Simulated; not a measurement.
For 1T (CdI2-type) PdTe2, rVV10 (plane waves, PAW) gives:

| Property | Result |
|---|---|
| equilibrium lattice constant a | 4.137 Å |
| lattice parameter c | 5.288 Å |

Q: What does PBE0 (plane waves, PAW) give for the same quantities?

A: 
- lattice constant a: 4.059 Å (falls by 1.9 %)
- lattice parameter c: 5.159 Å (falls by 2.4 %)

Changes are worked out from the printed values.

Unless a cell is named, each level is at its own relaxed cell (rVV10 26.12, PBE0 24.53 Å³/atom).

Caveats: the cell comes from a level without a dispersion term, which matters for the spacing of layers, chains or molecules (PBE0). The program's density-functional and Hartree–Fock values are scalar-relativistic unless marked +SOC, with PAW data made under PBE.
